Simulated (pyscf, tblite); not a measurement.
Routes from HO–Al(OH)–F + hydrogen fluoride (HF)

Candidate steps break at most two bonds and form at most two. Each was searched with GFN2-xTB (tblite) first. PySCF, gas phase, ωB97X-D3(BJ)/def2-SVP geometries. MP2 and CC: frozen core, UHF for open shells. ΔMP2 is the change of the MP2 total energy from the triple- to the quadruple-zeta basis. Energies: CCSD(T)/def2-TZVPP + ΔMP2(QZVPP), kJ/mol, from the separated reactants, singlet surface; ΔG‡ with ideal gas, 1 atm, RRHO with modes under 100 cm⁻¹ raised to 100, one conformer, R ln 2 for chiral ones without a mode under 150 cm⁻¹.

```csv
products,type,ΔE‡,ΔE,ΔG‡ 298 K,ΔG‡ 900 K,ν‡ (cm⁻¹)
HO–Al(OH)–F + HF,"four-centre exchange (Al–F, F–H broken, Al–F, F–H formed)",-32.0,0.0,–,–,476i
HO–Al(OH)–F + HF,"four-centre exchange (H–O, F–H broken, H–O, F–H formed)",150.1,0.0,180.2,261.8,2084i
```

A dash marks a saddle under its separated products, where this table gives no free-energy barrier. Row 1: On the reactant side the descent ends in an adduct with a Al–F contact, 55.2 kJ/mol under the separated species and 15.4 kJ/mol under the saddle at ωB97X-D3(BJ)/def2-TZVP. On the product side the descent ends in an adduct with a Al–F contact, 55.2 kJ/mol under the separated species and 15.3 kJ/mol under the saddle at ωB97X-D3(BJ)/def2-TZVP. Row 2: On the reactant side the descent ends in a bound adduct, 37.3 kJ/mol under the separated species and 174.5 kJ/mol under the saddle at ωB97X-D3(BJ)/def2-TZVP. On the product side the descent ends in an adduct with a Al–F contact (not fully relaxed), 43.8 kJ/mol under the separated species and 181.0 kJ/mol under the saddle at ωB97X-D3(BJ)/def2-TZVP. 

Candidates for which no direct saddle was found, with how the search ended (this doesn't prove that none exists):
- HO–AlH–OH + F–F: saddle found joins the same species on both sides

Plain bond fissions and candidates not yet searched are not listed, and one of them may be faster. Each barrier is that of the saddle found; lower ones may exist. The CCSD(T) − MP2 part came from the unnamed code, without density fitting, on the same reference.
